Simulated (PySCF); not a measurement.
hydrazine (H₄N₂), SMILES NN. Atoms are numbered in the order given.

```xyz
6

N      0.7083     0.0978     0.0736
N     -0.7083    -0.0978     0.0736
H      1.1441    -0.7816     0.3186
H      1.0600     0.3861    -0.8341
H     -1.1441     0.7816     0.3186
H     -1.0600    -0.3861    -0.8341
```

Geometry optimised at B3LYP-D3(BJ)/def2-TZVP.

Method: CAM-B3LYP/def2-TZVPD in PySCF.

Mulliken values depend strongly on the basis, most of all with diffuse functions as here. Atomic charges (e):

| atom | Mulliken | IAO | meta-Löwdin |
|---|---|---|---|
| N1 | -0.43 | … | -0.43 |
| N2 | -0.43 | … | -0.43 |
| H3 | 0.23 | … | 0.22 |
| H4 | 0.20 | … | 0.20 |
| H5 | 0.23 | … | 0.22 |
| H6 | 0.20 | … | 0.20 |

Question: Some entries are withheld; supply them. (The exact figures need the calculation; the answer reports its results.)

Answer: 
- N1, IAO: -0.51
- N2, IAO: -0.51
- H3, IAO: 0.27
- H4, IAO: 0.24
- H5, IAO: 0.27
- H6, IAO: 0.24
